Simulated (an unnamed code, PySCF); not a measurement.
C2H4 (SMILES C=C) and CH2O (SMILES C=O) are pulled apart as rigid monomers along the line of their centres of mass, from the B3LYP-D3(BJ)/def2-TZVP minimum. Starting geometry (charge 0, multiplicity 1):
```xyz
10

C     -0.641    -0.470     0.315
C      0.209     0.545     0.246
H     -0.354    -1.423     0.740
H     -1.656    -0.389    -0.057
H     -0.074     1.498    -0.184
H      1.225     0.460     0.613
C     -0.132     0.189     3.483
O      0.760    -0.525     3.848
H      0.025     1.260     3.256
H     -1.168    -0.179     3.356
```

Interaction energies with rigid monomers; basis-set methods are counterpoise corrected unless marked otherwise.

Rows in 3-21G, 6-311+G**, 6-31G* carry no dispersion term and start afresh at each structure (6-31G* with six Cartesian d functions). MP2/6-31G* freezes PySCF's default core.

Programs: the unnamed code with Gaussian orbitals; PySCF for 3-21G rows, 6-311+G** rows, 6-31G* rows. Values without a source in brackets are computed.

```tsv
C2···C7 (Å)	HF/3-21G (no counterpoise) (kJ/mol)	HF/6-31G* (no counterpoise) (kJ/mol)	B3LYP/6-311+G** (no counterpoise) (kJ/mol)	B3LYP/def2-TZVPPD (kJ/mol)	MP2/6-31G* (kJ/mol)
2.96	4.4	6.3	4.0	4.6	4.4
3.27	-3.0	-2.5	-1.5	-0.9	___
3.75	-4.4	-4.5	-2.4	-2.1	-3.4
4.55	-1.9	___	-1.4	-1.2	-1.9
5.84	-0.7	-0.7	-0.6	-0.5	-0.6
```

Question: Some entries are withheld; supply them.

Answer: 
- 3.27, MP2/6-31G* (kJ/mol): -2.2
- 4.55, HF/6-31G* (no counterpoise) (kJ/mol): -2.2
